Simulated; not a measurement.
Program: an electronic-structure code.

Input:

```yaml
crystal:
  periodic: [false, false, false]
  atoms:
    - { symbol: Si, position_ang: [-0.066077, -0.040824, 0.0339] }
    - { symbol: O, position_ang: [0.06354, -0.104683, 1.650513] }
    - { symbol: H, position_ang: [-0.924254, -0.106523, 2.002703] }
    - { symbol: H, position_ang: [1.387117, 0.0091, -0.444345] }
    - { symbol: H, position_ang: [-0.721129, 1.227265, -0.439869] }
    - { symbol: H, position_ang: [0.083923, 0.059176, 0.0339] }
basis:
  gaussian: { orbitals: def2-SVP }
hamiltonian:
  xc: pbe0
md:
  timestep: 0.5
  n_steps: 25
  ensemble: nvt_nose_hoover
  temperature: 300.0
  initial_velocities: maxwell_boltzmann
  seed: 380640
```

Command:

```bash
$ dft run input.yaml --threads 1 --pin off --max-ram 2048MiB --backend cpu --events-out ev --progress --plain --runs-dir out
```

Task: What happens when this is run, and what is wrong with the input?

Result: The last atom was typed 0.18 Å from the first. The program accepted the input, but its numbers aren't properties of this system. All steps were run.

```
md step     0: t =     0.00 fs  T =   300.0 K  F+E_penalty+E_count = -9526.52538295 eV  E_kin = 0.155112 eV  conserved = -9526.37027095 eV  (24 SCF iters)
md step     1: t =     0.50 fs  T = 9229973.6 K  F+E_penalty+E_count = -9973.71558363 eV  E_kin = 4772.265503 eV  conserved = -3971.12673893 eV  (37 SCF iters)
md step     2: t =     1.00 fs  T = 3831863.1 K  F+E_penalty+E_count = -9973.03831766 eV  E_kin = 1981.226482 eV  conserved = -3971.23768619 eV  (31 SCF iters)
md step     3: t =     1.50 fs  T = 2062042.1 K  F+E_penalty+E_count = -9972.59795255 eV  E_kin = 1066.158234 eV  conserved = -3971.23839222 eV  (31 SCF iters)
md step     4: t =     2.00 fs  T = 1100857.3 K  F+E_penalty+E_count = -9972.28335924 eV  E_kin = 569.187246 eV  conserved = -3971.23872088 eV  (28 SCF iters)
md step     5: t =     2.50 fs  T = 617069.5 K  F+E_penalty+E_count = -9972.06697275 eV  E_kin = 319.049615 eV  conserved = -3971.23901309 eV  (28 SCF iters)
md step     6: t =     3.00 fs  T = 368696.0 K  F+E_penalty+E_count = -9971.92187183 eV  E_kin = 190.630559 eV  conserved = -3971.23919658 eV  (28 SCF iters)
md step     7: t =     3.50 fs  T = 232468.4 K  F+E_penalty+E_count = -9971.83023484 eV  E_kin = 120.195435 eV  conserved = -3971.23923633 eV  (27 SCF iters)
md step     8: t =     4.00 fs  T = 153104.5 K  F+E_penalty+E_count = -9971.78143430 eV  E_kin = 79.161170 eV  conserved = -3971.23916490 eV  (28 SCF iters)
md step     9: t =     4.50 fs  T = 104509.6 K  F+E_penalty+E_count = -9971.76917153 eV  E_kin = 54.035634 eV  conserved = -3971.23906433 eV  (28 SCF iters)
md step    10: t =     5.00 fs  T = 73510.0 K  F+E_penalty+E_count = -9971.78909263 eV  E_kin = 38.007604 eV  conserved = -3971.23902173 eV  (28 SCF iters)
md step    11: t =     5.50 fs  T = 53050.0 K  F+E_penalty+E_count = -9971.83715564 eV  E_kin = 27.428992 eV  conserved = -3971.23908460 eV  (28 SCF iters)
md step    12: t =     6.00 fs  T = 39154.5 K  F+E_penalty+E_count = -9971.90895168 eV  E_kin = 20.244467 eV  conserved = -3971.23924551 eV  (28 SCF iters)
md step    13: t =     6.50 fs  T = 29484.9 K  F+E_penalty+E_count = -9971.99986547 eV  E_kin = 15.244891 eV  conserved = -3971.23946119 eV  (28 SCF iters)
md step    14: t =     7.00 fs  T = 22613.8 K  F+E_penalty+E_count = -9972.10562609 eV  E_kin = 11.692244 eV  conserved = -3971.23968696 eV  (28 SCF iters)
md step    15: t =     7.50 fs  T = 17642.1 K  F+E_penalty+E_count = -9972.22274815 eV  E_kin = 9.121672 eV  conserved = -3971.23990096 eV  (28 SCF iters)
md step    16: t =     8.00 fs  T = 13987.8 K  F+E_penalty+E_count = -9972.34859888 eV  E_kin = 7.232266 eV  conserved = -3971.24010835 eV  (40 SCF iters)
md step    17: t =     8.50 fs  T = 11264.8 K  F+E_penalty+E_count = -9972.48111765 eV  E_kin = 5.824348 eV  conserved = -3971.24033176 eV  (27 SCF iters)
md step    18: t =     9.00 fs  T =  9210.6 K  F+E_penalty+E_count = -9972.61837342 eV  E_kin = 4.762244 eV  conserved = -3971.24059857 eV  (27 SCF iters)
md step    19: t =     9.50 fs  T =  7642.7 K  F+E_penalty+E_count = -9972.75815258 eV  E_kin = 3.951570 eV  conserved = -3971.24093116 eV  (27 SCF iters)
md step    20: t =    10.00 fs  T =  6431.1 K  F+E_penalty+E_count = -9972.89770046 eV  E_kin = 3.325136 eV  conserved = -3971.24134002 eV  (26 SCF iters)
md step    21: t =    10.50 fs  T =  5481.3 K  F+E_penalty+E_count = -9973.03367525 eV  E_kin = 2.834073 eV  conserved = -3971.24181758 eV  (26 SCF iters)
md step    22: t =    11.00 fs  T =  4723.5 K  F+E_penalty+E_count = -9973.16234121 eV  E_kin = 2.442263 eV  conserved = -3971.24233839 eV  (26 SCF iters)
md step    23: t =    11.50 fs  T =  4105.8 K  F+E_penalty+E_count = -9973.27998209 eV  E_kin = 2.122861 eV  conserved = -3971.24285774 eV  (26 SCF iters)
md step    24: t =    12.00 fs  T =  3590.0 K  F+E_penalty+E_count = -9973.38349479 eV  E_kin = 1.856167 eV  conserved = -3971.24331619 eV  (25 SCF iters)
md step    25: t =    12.50 fs  T =  3149.3 K  F+E_penalty+E_count = -9973.47106832 eV  E_kin = 1.628318 eV  conserved = -3971.24365084 eV  (40 SCF iters)
Total energy: -9973.47110337 eV, -366.5183027873 hartree
Atom 0 at    -0.644926    -0.432404     0.035434 Å, force     2.824558     1.606893     1.496222 eV/Å
Atom 1 at     0.018332    -0.123604     1.627936 Å, force    -1.734871    -0.850121    -0.730982 eV/Å
Atom 2 at    -0.707440     0.028328     2.251835 Å, force     0.283617     0.177286     0.207375 eV/Å
Atom 3 at     0.784429    -0.338077    -0.475049 Å, force    -0.309761    -0.932015    -0.769097 eV/Å
Atom 4 at    -1.030338     0.956122    -0.396206 Å, force    -1.060444     0.000002    -0.203528 eV/Å
Atom 5 at    17.624485    11.753199     0.087418 Å, force    -0.003098    -0.002045     0.000010 eV/Å
Dipole moment:    -1.621573    -0.859824     0.060929 e Å
```

The PBE0/def2-SVP dynamics run behind this (6 atoms in its input) took 17 s of wall time on one thread of AMD EPYC 7R43 (Zen 3), with a peak memory of 0.11 GiB. The host was shared, and the program was a development build.
